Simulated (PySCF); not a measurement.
Solvent effects on NMR parameters

Structure with atom numbers: `[Cl:1][c:2]1[cH:3][cH:4][cH:5][s:6]1` (H(Xn): hydrogen on atom n).

GIAO PBE0/pcSseg-1 in PySCF 2.14 on one PBE0-D3(BJ)/def2-SVP conformer, non-relativistic, equivalent nuclei averaged. Solvents enter as an IEF-PCM continuum (cyclohexane with ε = 2.0, chloroform with ε = 4.7, acetone with ε = 20.5) around the gas-phase geometry. Shifts are referred to TMS, CS2 computed in the same medium.

Gas phase, δ in ppm: C2 145.5, C5 131.3, C3 131.1, C4 130.9, S6 240.6, H(C3) 6.96, H(C4) 6.96, H(C5) 6.91. Dipole moment 1.60 D.

Question: How does each δ change in the continuum?

Answer: 
| atoms | environment | Δδ, cyclohexane | Δδ, chloroform | Δδ, acetone |
| --- | --- | --- | --- | --- |
| C2 | aromatic carbon bearing chlorine | -0.6 | -1.0 | -1.3 |
| C5 | aromatic CH next to the ring sulfur | +1.4 | +2.5 | +3.4 |
| C3 | aromatic CH | +1.0 | +1.9 | +2.6 |
| C4 | aromatic CH | +0.9 | +1.7 | +2.3 |
| S6 | aromatic ring sulfur | -0.4 | -1.4 | -2.1 |
| H(C3) | hydrogen on an aromatic CH | +0.10 | +0.19 | +0.26 |
| H(C4) | hydrogen on an aromatic CH | +0.12 | +0.21 | +0.29 |
| H(C5) | hydrogen on an aromatic CH next to the ring sulfur | +0.16 | +0.29 | +0.39 |

Changes are relative to the gas phase. The dipole moment becomes 1.82 D in cyclohexane, 1.99 D in chloroform, 2.12 D in acetone.

Question: Which nuclei move most (in ppm), and what does the model miss?

Answer: C5 (aromatic CH next to the ring sulfur, +3.4 ppm) in acetone. A continuum only polarises the solute; specific hydrogen bonds, the anisotropy of aromatic solvents and changes of geometry or conformer are outside it.

Cost: 4 timed runs behind this (PBE0/pcSseg-1 NMR shielding; inputs of 9 atoms) took 11 to 28 s of wall time each, on one thread of Arm Neoverse V2 (where recorded). Some hosts were shared with other jobs.
